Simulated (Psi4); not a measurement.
# OH− (SMILES [OH-]): DSD-PBEP86/aug-cc-pVTZ

What is the vertical ionisation energy of OH− at DSD-PBEP86/aug-cc-pVTZ? The job is set up through a QCSchema input.

The results are computed with Psi4 1.11.

1 further run of the same task is left out (set aside as unsound or not needed).

## 1. The molecule

OH− has 2 atoms, charge -1, and is taken as a singlet. As SMILES, `[OH-]`. Geometry: relaxed at PBE0-D4/def2-TZVPD.

Bond lengths: O1–H2 0.964 Å.

## 2. The energy at DSD-PBEP86/aug-cc-pVTZ

The input, ho.json:

```json
{
 "schema_name": "qcschema_input",
 "schema_version": 1,
 "molecule": {
  "schema_name": "qcschema_molecule",
  "schema_version": 2,
  "symbols": ["O", "H"],
  "geometry": [0.77818922, -0.2490659, 0.4015668, -0.77818922, 0.2490659, -0.4015668],
  "molecular_charge": -1,
  "molecular_multiplicity": 1,
  "fix_symmetry": "c1",
  "fix_com": true,
  "fix_orientation": true
 },
 "driver": "energy",
 "model": {
  "method": "dsd-pbep86",
  "basis": "aug-cc-pVTZ"
 },
 "keywords": {
  "puream": true,
  "e_convergence": 1e-09,
  "d_convergence": 1e-08,
  "scf_type": "pk",
  "dft_radial_points": 99,
  "dft_spherical_points": 590,
  "num_frozen_docc": 1
 }
}
```

On the command line:

```sh
$ psi4 --qcschema ho.json -n 1 --memory 1600MB
```

stdout:

```text
[...]
                   'protocols': {'error_correction': {'default_policy': True, 'policies': None},
                                 'native_files': 'none',
[...]
  Running in c1 symmetry.
[...]
  Nuclear repulsion =    4.393567041470713
[...]
  Multiplicity = 1
[...]
  Nalpha       = 5
  Nbeta        = 5
[...]
    Number of basis functions: 69
[...]
   @RKS iter   1:   -75.33021375871409   -4.26586e-01   1.09651e-02 ADIIS/DIIS
[...]
   @RKS iter  11:   -75.57159160377499   -1.02318e-12   2.28578e-09 DIIS
[...]
    Orbital Energies [Eh]
    ---------------------
    Doubly Occupied:
       1A    -19.693617     2A     -0.800809     3A     -0.201711
       4A     -0.059443     5A     -0.059443
[...]
  @RKS Final Energy:   -75.57159160377499
   => Energetics <=
    Nuclear Repulsion Energy =              4.3935670414707131
    One-Electron Energy =                -116.4407136494694441
    Two-Electron Energy =                  39.0781355441260629
    DFT Exchange-Correlation Energy =      -2.6025805399023363
    Empirical Dispersion Energy =           0.0000000000000000
    VV10 Nonlocal Energy =                  0.0000000000000000
    Total Energy =                        -75.5715916037750048
[...]
 Multipole Moments:
 ------------------------------------------------------------------------------------
     Multipole            Electronic (a.u.)      Nuclear  (a.u.)        Total (a.u.)
 ------------------------------------------------------------------------------------
 L = 1.  Multiply by 2.5417464519 to convert [e a0] to [Debye]
 Dipole X            :         -6.5443293            5.4473245           -1.0970048
 Dipole Y            :          2.0945668           -1.7434613            0.3511055
 Dipole Z            :         -3.3770519            2.8109676           -0.5660843
 Magnitude           :                                                    1.2834118
[...]
```

The result, in JSON:

```text
{
 "driver": "energy",
 "model": {
  "method": "dsd-pbep86",
  "basis": "aug-cc-pVTZ"
 },
 "success": true,
 "return_result": -75.72444104448685,
 "properties": {
  "calcinfo_nbasis": 69,
  "calcinfo_nmo": 69,
  "calcinfo_nalpha": 5,
  "calcinfo_nbeta": 5,
  "calcinfo_natom": 2,
  "nuclear_repulsion_energy": 4.393567041470713,
  "return_energy": -75.72444104448685,
  "scf_one_electron_energy": -116.44071364946944,
  "scf_two_electron_energy": 39.07813554412606,
  "scf_xc_energy": -2.6025805399023363,
  "scf_dipole_moment": [-1.0970047755970693, 0.3511054570228971, -0.5660842967231248],
  "scf_total_energy": -75.57159160377499,
  "scf_iterations": 11
 }
}
```

Wall time 9.3 s (1 thread of Intel Xeon Platinum 8175M at 2.50GHz (Skylake/Cascade Lake), shared host); peak memory 0.5 GiB.

## 3. Doublet neutral OH at the same level

The input, job.json:

```json
{
 "schema_name": "qcschema_input",
 "schema_version": 1,
 "molecule": {
  "schema_name": "qcschema_molecule",
  "schema_version": 2,
  "symbols": ["O", "H"],
  "geometry": [0.77818922, -0.2490659, 0.4015668, -0.77818922, 0.2490659, -0.4015668],
  "molecular_charge": 0,
  "molecular_multiplicity": 2,
  "fix_symmetry": "c1",
  "fix_com": true,
  "fix_orientation": true
 },
 "driver": "energy",
 "model": {
  "method": "dsd-pbep86",
  "basis": "aug-cc-pVTZ"
 },
 "keywords": {
  "reference": "uks",
  "puream": true,
  "e_convergence": 1e-09,
  "d_convergence": 1e-08,
  "scf_type": "pk",
  "dft_radial_points": 99,
  "dft_spherical_points": 590,
  "num_frozen_docc": 1,
  "maxiter": 200
 }
}
```

On the command line:

```sh
$ psi4 --qcschema job.json -n 1 --memory 1600MB
```

stdout:

```text
[...]
                   'protocols': {'error_correction': {'default_policy': True, 'policies': None},
                                 'native_files': 'none',
[...]
  Running in c1 symmetry.
[...]
  Nuclear repulsion =    4.393567041470713
[...]
  Multiplicity = 2
[...]
  Nalpha       = 5
  Nbeta        = 4
[...]
    Number of basis functions: 69
[...]
   @UKS iter   1:   -75.52468168211742   -6.21054e-01   3.67792e-03 DIIS/ADIIS
[...]
   @UKS iter  11:   -75.55080994150016   -1.00897e-12   1.55184e-09 DIIS
[...]
   @S^2 Observed:                7.549535300E-01
[...]
    Orbital Energies [Eh]
    ---------------------
    Alpha Occupied:
       1A    -20.140191     2A     -1.269331     3A     -0.619392
       4A     -0.580761     5A     -0.491570
    Alpha Virtual:
       6A      0.018171     7A      0.118337     8A      0.134814
       9A      0.143220    10A      0.159899    11A      0.236904
      12A      0.247236    13A      0.252749    14A      0.390578
      15A      0.579948    16A      0.586643    17A      0.597357
      18A      0.668221    19A      0.681872    20A      0.796071
      21A      0.823840    22A      0.827681    23A      0.867111
      24A      0.894133    25A      0.895014    26A      0.929276
[...]
  @UKS Final Energy:   -75.55080994150016
   => Energetics <=
    Nuclear Repulsion Energy =              4.3935670414707131
    One-Electron Energy =                -112.6958944930742064
    Two-Electron Energy =                  35.2770786185208820
    DFT Exchange-Correlation Energy =      -2.5255611084175627
    Empirical Dispersion Energy =           0.0000000000000000
    VV10 Nonlocal Energy =                  0.0000000000000000
    Total Energy =                        -75.5508099415001624
[...]
 Multipole Moments:
 ------------------------------------------------------------------------------------
     Multipole            Electronic (a.u.)      Nuclear  (a.u.)        Total (a.u.)
 ------------------------------------------------------------------------------------
 L = 1.  Multiply by 2.5417464519 to convert [e a0] to [Debye]
 Dipole X            :         -6.0265225            5.4473245           -0.5791979
 Dipole Y            :          1.9288384           -1.7434613            0.1853771
 Dipole Z            :         -3.1098495            2.8109676           -0.2988819
 Magnitude           :                                                    0.6776174
[...]
```

The result, in JSON:

```text
{
 "driver": "energy",
 "model": {
  "method": "dsd-pbep86",
  "basis": "aug-cc-pVTZ"
 },
 "success": true,
 "return_result": -75.65746554922434,
 "properties": {
  "calcinfo_nbasis": 69,
  "calcinfo_nmo": 69,
  "calcinfo_nalpha": 5,
  "calcinfo_nbeta": 4,
  "calcinfo_natom": 2,
  "nuclear_repulsion_energy": 4.393567041470713,
  "return_energy": -75.65746554922434,
  "scf_one_electron_energy": -112.6958944930742,
  "scf_two_electron_energy": 35.27707861852088,
  "scf_xc_energy": -2.5255611084175627,
  "scf_dipole_moment": [-0.579197948701081, 0.18537709680864878, -0.2988818925382555],
  "scf_total_energy": -75.55080994150016,
  "scf_iterations": 11
 }
}
```

Wall time 13 s (1 thread of Intel Xeon Platinum 8175M at 2.50GHz (Skylake/Cascade Lake), shared host); peak memory 0.5 GiB.

## 4. Outcome

At DSD-PBEP86/aug-cc-pVTZ, 1 core orbital frozen:

| quantity | value |
| --- | --- |
| singlet OH−: total energy | -75.72444 Eh |
| singlet OH−: HOMO energy (SCF part's orbitals) | -1.62 eV |
| singlet OH−: LUMO energy (SCF part's orbitals) | 4.56 eV |
| singlet OH−: HOMO–LUMO gap (to an unbound level, set by the basis) | 6.18 eV |
| doublet neutral OH: total energy | -75.65747 Eh |
| doublet neutral OH: HOMO energy (SCF part's orbitals) (highest over α and β) | -12.34 eV |
| doublet neutral OH: LUMO energy (SCF part's orbitals) (lowest over α and β) | -0.32 eV |
| doublet neutral OH: ⟨S²⟩ | 0.755 |
| vertical detachment energy (to the doublet neutral) | 1.822 eV |

In words: Removing an electron at fixed nuclei costs 1.82 eV (42 kcal/mol). −ε(HOMO) before ionisation, 1.62 eV, is 0.20 eV below this ionisation energy.
